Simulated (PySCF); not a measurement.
# One shape, several levels: [BH4]− (borohydride)

Aim: a comparison of 6 runs (M06-2X/SBKJC, PBE0/SBKJC, CCSDT(Q)/SBKJC, NEVPT2(8,8)/SBKJC, QCISD(T)/SBKJC, FCI/SBKJC) of [BH4]− (borohydride). 

Program for the calculation: PySCF 2.14.0.

6 further runs of the same task are left out: 1 that didn't finish, 5 set aside as unsound or not needed.

**1. The system as given**

[BH4]−: 5 atoms, total charge -1, spin state singlet. As SMILES, `[BH4-]`. The B1–H3 distance was set to 3.440 Å, away from the relaxed value. At this shape a bond of the SMILES string is far longer than usual.

Bond lengths: B1–H2 1.228 Å, B1–H4 1.229 Å, B1–H5 1.229 Å. Angles: H2–B1–H4 109.5°, H2–B1–H5 109.5°, H4–B1–H5 109.5°.

**2. The energy at M06-2X/SBKJC (core potential) (run 1)**

Contents of job.py:

```python
from pyscf import gto, dft

mol = gto.M(
    atom=[
    ('B', (-1.307153, 1.779786, 0.120420)),
    ('H', (-0.623593, 2.776626, 0.338220)),
    ('H', (0.726340, -0.988490, -0.067070)),
    ('H', (-1.907663, 1.919316, -0.942830)),
    ('H', (-2.116943, 1.631236, 1.033380)),
],
    verbose=3,
    basis='sbkjc',
    spin=0,
    charge=-1,
    ecp={'B': 'sbkjc'},
    max_memory=1860,
)

mf = dft.RKS(mol)
mf.xc = 'm06-2x'
mf.conv_tol = 1e-10
mf.grids.level = 5
mf.kernel()
if not mf.converged:
    mf = mf.newton().run(mf.mo_coeff, mf.mo_occ)

e_tot = mf.e_tot
print('E(%s) = %.9f' % ('M06-2X', e_tot))
```

On the command line:

```console
$ OMP_NUM_THREADS=1 python job.py
```

Output:

```text
converged SCF energy = -4.9810473087111
E(M06-2X) = -4.981047309
```

Wall time 2 s (1 thread of Intel Xeon 6975P-C (Granite Rapids), shared host); peak memory 0.18 GiB.

**3. A single-point energy at PBE0/SBKJC (core potential) (run 2)**

Contents of calc.py:

```python
from pyscf import gto, dft

mol = gto.Mole()
mol.atom = '''
B       -1.307153       1.779786       0.120420
H       -0.623593       2.776626       0.338220
H        0.726340      -0.988490      -0.067070
H       -1.907663       1.919316      -0.942830
H       -2.116943       1.631236       1.033380
'''
mol.max_memory = 1860
mol.spin = 0
mol.charge = -1
mol.ecp = {'B': 'sbkjc'}
mol.verbose = 4
mol.basis = 'sbkjc'
mol.build()

ks = dft.RKS(mol, xc='pbe0')
ks.conv_tol = 1e-10
ks.grids.level = 5
ks.kernel()
if not ks.converged:
    ks = ks.newton().run(ks.mo_coeff, ks.mo_occ)

e_final = ks.e_tot
print('E = %.10f Eh' % e_final)
```

On the command line:

```console
$ OMP_NUM_THREADS=1 python calc.py
```

Output:

```text
PySCF version 2.14.0

[... 72 lines left out ...]
converged SCF energy = -5.00508163662056
E = -5.0050816366 Eh
```

Run time: 1.5 s. Hardware: 1 thread of Intel Xeon 6975P-C (Granite Rapids), shared host; peak memory 0.17 GiB.

Runs 3 to 4 aren't shown in full; the table further down has their settings and results.

**4. A single-point energy at QCISD(T)/SBKJC (core potential) (run 5)**

Contents of job.py:

```python
from pyscf import gto, scf, cc

mol = gto.M(
    atom='''
B     -2.470161     3.363308     0.227561
H     -1.178420     5.247063     0.639143
H      1.372584    -1.867975    -0.126744
H     -3.604961     3.626982    -1.781690
H     -4.000442     3.082589     1.952805
''',
    charge=-1,
    unit='bohr',
    basis='sbkjc',
    max_memory=1860,
    ecp={'B': 'sbkjc'},
    verbose=4,
    spin=0,
)

mf = scf.RHF(mol)
mf.conv_tol = 1e-10
mf.kernel()
if not mf.converged:
    mf = mf.newton().run(mf.mo_coeff, mf.mo_occ)

mycc = cc.QCISD(mf)
mycc.kernel()
e_t = mycc.qcisd_t()
etot = mycc.e_tot + e_t
print(f'total energy: {etot:.8f} hartree')
```

On the command line:

```console
$ OMP_NUM_THREADS=1 python job.py
```

Output:

```text
PySCF version 2.14.0

[... 55 lines left out ...]
converged SCF energy = -4.79274720223391
[... 10 lines left out ...]
Init t2, MP2 energy = -4.86439306450741  E_corr(MP2) -0.0716458622734937
[... 12 lines left out ...]
QCISD converged
[... 2 lines left out ...]
total energy: -4.91068636 hartree
```

Wall time 0.54 s (1 thread of Intel Xeon 6975P-C (Granite Rapids), shared host); peak memory 0.12 GiB.

**5. The energy at FCI/SBKJC (core potential) (run 6)**

Contents of run.py:

```python
from pyscf import gto, scf, mcscf

system = gto.Mole()
system.atom = '''
B     -2.470161     3.363308     0.227561
H     -1.178420     5.247063     0.639143
H      1.372584    -1.867975    -0.126744
H     -3.604961     3.626982    -1.781690
H     -4.000442     3.082589     1.952805
'''
system.charge = -1
system.max_memory = 1860
system.verbose = 3
system.ecp = {'B': 'sbkjc'}
system.unit = 'bohr'
system.basis = 'sbkjc'
system.build()

calc0 = scf.RHF(system)
calc0.conv_tol = 1e-10
calc0.kernel()
if not calc0.converged:
    calc0 = calc0.newton().run(calc0.mo_coeff, calc0.mo_occ)

cas = mcscf.CASCI(calc0, calc0.mo_coeff.shape[-1] - 0, (system.nelec[0] - 0, system.nelec[1] - 0))  # full CI above the frozen core
cas.fix_spin_(ss=0.0)
cas.kernel()
e_tot = cas.e_tot
print('E = %.10f Eh' % e_tot)
```

On the command line:

```console
$ OMP_NUM_THREADS=1 python run.py
```

Output:

```text
converged SCF energy = -4.79274720223391
CASCI E = -4.91020581657423  E(CI) = -10.4332860641544  S^2 = 0.0000000
E = -4.9102058166 Eh
```

Wall time 58 s (1 thread of Intel Xeon 6975P-C (Granite Rapids), shared host); peak memory 0.84 GiB.

**6. Overview of the runs**

```
run                               level  integration grid  frozen core orbitals  energy (Eh)  HOMO energy (eV)  LUMO energy (eV)  HOMO–LUMO gap (eV)  wall time
  1       M06-2X/SBKJC (core potential)                 5                     –    -4.981047              0.38              4.43                4.05        2 s
  2         PBE0/SBKJC (core potential)                 5                     –    -5.005082              0.99              3.65                2.66      1.5 s
  3     CCSDT(Q)/SBKJC (core potential)                 –                     0    -4.910272             -0.45              6.61                7.06      1.4 s
  4  NEVPT2(8,8)/SBKJC (core potential)                 –                     –    -4.900746             -0.45              6.61                7.06      1.6 s
  5     QCISD(T)/SBKJC (core potential)                 –                     0    -4.910686             -0.45              6.61                7.06     0.54 s
  6          FCI/SBKJC (core potential)                 –                     0    -4.910206             -0.45              6.61                7.06       58 s
```

**7. Summary of results**

| quantity | value |
| --- | --- |
| run 6: total energy | -4.91021 Eh |
| run 6: HOMO energy (Hartree–Fock orbitals) | -0.45 eV |
| run 6: LUMO energy (Hartree–Fock orbitals) | 6.61 eV |
| run 6: HOMO–LUMO gap (to an unbound level, set by the basis) | 7.06 eV |
| run 6: correlation energy | -117.5 mEh |

What this shows: Against full CI in this basis: CCSDT(Q) -0.1 mEh; NEVPT2(8,8) +9.5 mEh; QCISD(T) -0.5 mEh. Totals of different functionals can't be ranked against each other. In runs 1, 2 the HOMO lies above zero, so the outermost electron may be held by the basis alone. In run 5 the T1 diagnostic is large, so a single reference may not serve. All runs together took 65 s, the longest 58 s.
